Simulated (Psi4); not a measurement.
# A workflow on OH (SMILES [OH])

Aim: a geometry optimisation (UBLYP/STO-3G), then vibrational wavenumbers of OH. Input form: an ASE script.

The results are computed with Psi4 1.11.

## (1) Starting point

The species is OH (2 atoms), meant as a doublet with charge 0. SMILES: `[OH]`. Geometry: relaxed at PBE0-D4/def2-TZVP. The run starts from this shape.

Bond lengths: O1–H2 0.973 Å.

## (2) A geometry optimisation at UBLYP/STO-3G (density fitting) (run 1)

File run.py:

```python
import numpy as np
from ase.calculators.psi4 import Psi4
from ase import Atoms
from ase.optimize import BFGS

atoms = Atoms(['O', 'H'], positions=[
    [0.415880, -0.133150, 0.214550],
    [-0.415880, 0.133150, -0.214550],
])
calc = Psi4(atoms=atoms, method='blyp', basis='STO-3G', memory='1600MB', num_threads=1, charge=0, multiplicity=2, label='ho', reference='uks')
atoms.calc = calc

opt = BFGS(atoms)
done = opt.run(fmax=0.05, steps=60)
print('converged:', done)
for s, p in zip(atoms.symbols, atoms.positions):
    print(f'{s:2s} {p[0]:12.6f} {p[1]:12.6f} {p[2]:12.6f}')
```

Run with:

```bash
$ python run.py
```

ho.dat:

```text
gradient() will perform analytic gradient computation.

   => Loading Basis Set <=

    Name: STO-3G
    Role: ORBITAL
    Keyword: BASIS

         ---------------------------------------------------------
                                   SCF
                              UKS Reference
                        1 Threads,   1525 MiB Core
         ---------------------------------------------------------

  ==> Geometry <==

    Molecular point group: c1
    Full point group: C_inf_v

    Geometry (in Angstrom), charge = 0, multiplicity = 2:

       Center              X                  Y                   Z               Mass
    ------------   -----------------  -----------------  -----------------  -----------------
         O            0.054108384933    -0.017323582413     0.027914191563    15.994914619570
         H           -0.858739334238     0.274937824260    -0.443018476866     1.007825032230

  Running in c1 symmetry.

  Rotational constants: A = ************  B =     15.59045  C =     15.59045 [cm^-1]
  Rotational constants: A = ************  B = 467389.93712  C = 467389.93712 [MHz]
  Nuclear repulsion =    3.964115321334559

  Charge       = 0
  Multiplicity = 2
  Electrons    = 9
  Nalpha       = 5
  Nbeta        = 4

  ==> Algorithm <==

  SCF Algorithm Type is DF.
  DIIS enabled.
  MOM disabled.
  Fractional occupation disabled.
  Guess Type is SAD.
  Energy threshold   = 1.00e-08
  Density threshold  = 1.00e-08
  Integral threshold = 1.00e-12

  ==> Primary Basis <==

  Basis Set: STO-3G
    Blend: STO-3G
    Number of shells: 4
    Number of basis functions: 6
    Number of Cartesian functions: 6
    Spherical Harmonics?: true
    Max angular momentum: 1

  ==> DFT Potential <==

   => LibXC <=

    Version 7.1.2

   => Composite Functional: BLYP <=

    BLYP GGA Exchange-Correlation Functional

    Deriv               =              1
    GGA                 =           TRUE
    Meta                =          FALSE

    Exchange Hybrid     =          FALSE
    MP2 Hybrid          =          FALSE

   => Exchange Functionals <=

    1.0000     XC_GGA_X_B88

   => Correlation Functionals <=

    1.0000     XC_GGA_C_LYP

   => LibXC Density Thresholds  <==

    XC_GGA_C_LYP:  1.00E-14
    XC_GGA_X_B88:  1.00E-15

   => Molecular Quadrature <=

    Radial Scheme          =       TREUTLER
    Pruning Scheme         =           NONE
    Nuclear Scheme         =       TREUTLER

    Blocking Scheme        =         OCTREE
    BS radius alpha        =              1
    Pruning alpha          =              1
    Radial Points          =             75
    Spherical Points       =            302
    Total Points           =          43550
    Total Blocks           =            387
    Max Points             =            256
    Max Functions          =              6
    Weights Tolerance      =       1.00E-15

   => Loading Basis Set <=

    Name: (STO-3G AUX)
    Role: JKFIT
    Keyword: DF_BASIS_SCF

  ==> Integral Setup <==

  DFHelper Memory: AOs need 0.000 GiB; user supplied 1.110 GiB.
  SCF_SUBTYPE=INCORE selected. In-core MEM_DF algorithm will be used.
  Using in-core AOs.

  ==> MemDFJK: Density-Fitted J/K Matrices <==

    J tasked:                   Yes
    K tasked:                    No
    wK tasked:                   No
    Memory [MiB]:              1136
    Algorithm:                 Core
    Schwarz Cutoff:           1E-12
    Mask sparsity (%):       0.0000
    Fitting Condition:        1E-10

   => Auxiliary Basis Set <=

  Basis Set: (STO-3G AUX)
    Blend: DEF2-UNIVERSAL-JKFIT
    Number of shells: 31
    Number of basis functions: 95
    Number of Cartesian functions: 113
    Spherical Harmonics?: true
    Max angular momentum: 4

  Cached 100.0% of DFT collocation blocks in 0.007 [GiB].

  Minimum eigenvalue in the overlap matrix is 4.4361090170E-01.
  Reciprocal condition number of the overlap matrix is 2.8029483570E-01.
    Using symmetric orthogonalization.

  ==> Pre-Iterations <==

  SCF Guess: Superposition of Atomic Densities via on-the-fly atomic UHF (no occupation information).

   -------------------------
    Irrep   Nso     Nmo
   -------------------------
     A          6       6
   -------------------------
    Total       6       6
   -------------------------

  ==> Iterations <==

                           Total Energy        Delta E     RMS |[F,P]|

   @DF-UKS iter SAD:   -74.21769044920154   -7.42177e+01   0.00000e+00
   @DF-UKS iter   1:   -74.63051143370183   -4.12821e-01   1.33399e-02 ADIIS/DIIS
   @DF-UKS iter   2:   -74.63153671241828   -1.02528e-03   1.31861e-02 ADIIS/DIIS
   @DF-UKS iter   3:   -74.63726798669677   -5.73127e-03   7.26702e-04 ADIIS/DIIS
   @DF-UKS iter   4:   -74.63728913140588   -2.11447e-05   1.62368e-04 ADIIS/DIIS
   @DF-UKS iter   5:   -74.63729136747081   -2.23606e-06   1.70279e-05 DIIS
   @DF-UKS iter   6:   -74.63729139589655   -2.84257e-08   2.36079e-07 DIIS
   @DF-UKS iter   7:   -74.63729139590204   -5.48539e-12   3.33036e-09 DIIS
  Energy and wave function converged.

  ==> Post-Iterations <==

   Electrons on quadrature grid:
      Nalpha   =    5.0000000376 ; deviation = 3.760e-08
      Nbeta    =    4.0000000310 ; deviation = 3.100e-08
      Ntotal   =    9.0000000686 ; deviation = 6.860e-08

   @Spin Contamination Metric:   1.319154612E-03
   @S^2 Expected:                7.500000000E-01
   @S^2 Observed:                7.513191546E-01
   @S   Expected:                5.000000000E-01
   @S   Observed:                5.000000000E-01

    Orbital Energies [Eh]
    ---------------------

    Alpha Occupied:

       1A    -18.520798     2A     -0.790260     3A     -0.271752
       4A     -0.177663     5A     -0.089211

    Alpha Virtual:

       6A      0.244921

    Beta Occupied:

       1A    -18.505956     2A     -0.732886     3A     -0.247824
       4A     -0.061201

    Beta Virtual:

       5A     -0.033700     6A      0.262069

    Final Occupation by Irrep:
              A
    DOCC [     4 ]
    SOCC [     1 ]
    NA   [     5 ]
    NB   [     4 ]

  @DF-UKS Final Energy:   -74.63729139590204

   => Energetics <=

    Nuclear Repulsion Energy =              3.9641153213345590
    One-Electron Energy =                -111.3735060754103188
    Two-Electron Energy =                  41.7254978441608060
    DFT Exchange-Correlation Energy =      -8.9533984859870817
    Empirical Dispersion Energy =           0.0000000000000000
    VV10 Nonlocal Energy =                  0.0000000000000000
    Total Energy =                        -74.6372913959020394

  UHF NO Occupations:
  HONO-2 :    3  A 2.0000000
  HONO-1 :    4  A 1.9993402
  HONO-0 :    5  A 1.0000000
  LUNO+0 :    6  A 0.0006598

Computation Completed

Properties will be evaluated at   0.000000,   0.000000,   0.000000 [a0]

Properties computed using the SCF density matrix

 Multipole Moments:

 ------------------------------------------------------------------------------------
     Multipole            Electronic (a.u.)      Nuclear  (a.u.)        Total (a.u.)
 ------------------------------------------------------------------------------------

 L = 1.  Multiply by 2.5417464519 to convert [e a0] to [Debye]
 Dipole X            :          0.4562048           -0.8047819           -0.3485771
 Dipole Y            :         -0.1460606            0.2576626            0.1116020
 Dipole Z            :          0.2353533           -0.4151822           -0.1798288
 Magnitude           :                                                    0.4077983

 ------------------------------------------------------------------------------------

	total time  =          0 seconds =       0.00 minutes

         ------------------------------------------------------------
                                   SCF GRAD
         ------------------------------------------------------------

  ==> Geometry <==

    Molecular point group: c1
    Full point group: C_inf_v

    Geometry (in Angstrom), charge = 0, multiplicity = 2:

       Center              X                  Y                   Z               Mass
    ------------   -----------------  -----------------  -----------------  -----------------
         O            0.054108384933    -0.017323582413     0.027914191563    15.994914619570
         H           -0.858739334238     0.274937824260    -0.443018476866     1.007825032230

  Nuclear repulsion =    3.964115321334559

  ==> Basis Set <==

  Basis Set: STO-3G
    Blend: STO-3G
    Number of shells: 4
    Number of basis functions: 6
    Number of Cartesian functions: 6
    Spherical Harmonics?: true
    Max angular momentum: 1

  ==> DFJKGrad: Density-Fitted SCF Gradients <==

    Gradient:                    1
    J tasked:                  Yes
    K tasked:                   No
    wK tasked:                  No
    Integrals threads:           1
    Memory [MiB]:             1144
    Schwarz Cutoff:          1E-12
    Fitting Condition:       1E-10

   => Auxiliary Basis Set <=

  Basis Set: (STO-3G AUX)
    Blend: DEF2-UNIVERSAL-JKFIT
    Number of shells: 31
    Number of basis functions: 95
    Number of Cartesian functions: 113
    Spherical Harmonics?: true
    Max angular momentum: 4

  ==> DFT Potential <==

   => LibXC <=

    Version 7.1.2

   => Composite Functional: BLYP <=

    BLYP GGA Exchange-Correlation Functional

    Deriv               =              1
    GGA                 =           TRUE
    Meta                =          FALSE

    Exchange Hybrid     =          FALSE
    MP2 Hybrid          =          FALSE

   => Exchange Functionals <=

    1.0000     XC_GGA_X_B88

   => Correlation Functionals <=

    1.0000     XC_GGA_C_LYP

   => LibXC Density Thresholds  <==

    XC_GGA_C_LYP:  1.00E-14
    XC_GGA_X_B88:  1.00E-15

   => Molecular Quadrature <=

    Radial Scheme          =       TREUTLER
    Pruning Scheme         =           NONE
    Nuclear Scheme         =       TREUTLER

    Blocking Scheme        =         OCTREE
    BS radius alpha        =              1
    Pruning alpha          =              1
    Radial Points          =             75
    Spherical Points       =            302
    Total Points           =          43550
    Total Blocks           =            387
    Max Points             =            256
    Max Functions          =              6
    Weights Tolerance      =       1.00E-15

  -Total Gradient:
     Atom            X                  Y                   Z
    ------   -----------------  -----------------  -----------------
       1        0.000045187177    -0.000014467328     0.000023311793
       2       -0.000045194797     0.000014469768    -0.000023315724

	total time  =          0 seconds =       0.00 minutes
```

On the terminal:

```text
Step     Time          Energy          fmax
BFGS:    0 hh:mm:ss    -2030.768121        5.001704
BFGS:    1 hh:mm:ss    -2030.942138        1.666997
BFGS:    2 hh:mm:ss    -2030.981166        0.475575
BFGS:    3 hh:mm:ss    -2030.984078        0.074880
BFGS:    4 hh:mm:ss    -2030.984148        0.002719
converged: True
O      0.456424    -0.146131     0.235466
H     -0.456424     0.146131    -0.235466
```

It took 3.9 s on 1 thread of Intel Xeon 6975P-C (Granite Rapids), shared host; peak memory 0.23 GiB.

Steps, from the record of the run:

```tsv
step	energy from the first frame kept (eV)	largest force (eV/Å)
0	0.0000	5.0017
1	-0.1740	1.6670
2	-0.2130	0.4756
3	-0.2160	0.0749
4	-0.2160	0.0027
```

After the run. Bond lengths: O1–H2 1.068 Å.

(Part 1 of 2 ends here.)
